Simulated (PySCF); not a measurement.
Numbering as in the mapped SMILES `[CH3:1][c:2]1[cH:3][cH:4][o:5][cH:6]1` (H(Xn): hydrogen on atom n).

Geometry: PBE0-D3(BJ)/def2-TZVP; GIAO absolute shieldings from PySCF, gas phase, non-relativistic, averaged over equivalent atoms.

At PBE0/pcSseg-2 (300 basis functions, 28 s wall time on 1 thread of an AMD EPYC 9R45 96-Core, shared host):
```
atoms  σ (ppm)
   C4     33.7
   C6     37.8
   C2     55.3
   C3     65.4
   C1    174.0
   O5     31.7
H(C4)    23.99
H(C6)    24.15
H(C3)    24.97
H(C1)    29.40
```

Q: Predict the values at B97-2/pcSseg-2 on the same geometry.

A: 
```csv
atoms,σ at B97-2/pcSseg-2,change
C4,36.0,+2.3
C6,39.9,+2.1
C2,57.0,+1.7
C3,67.2,+1.8
C1,172.7,-1.3
O5,35.9,+4.2
H(C4),24.13,+0.14
H(C6),24.28,+0.13
H(C3),25.14,+0.17
H(C1),29.51,+0.11
```

The largest change is at O5 (aromatic ring oxygen). Cost: 300 basis functions, 25 s wall time on 1 thread of an AMD EPYC 9R45 96-Core, shared host. The order of the carbon signals is the same at both levels.
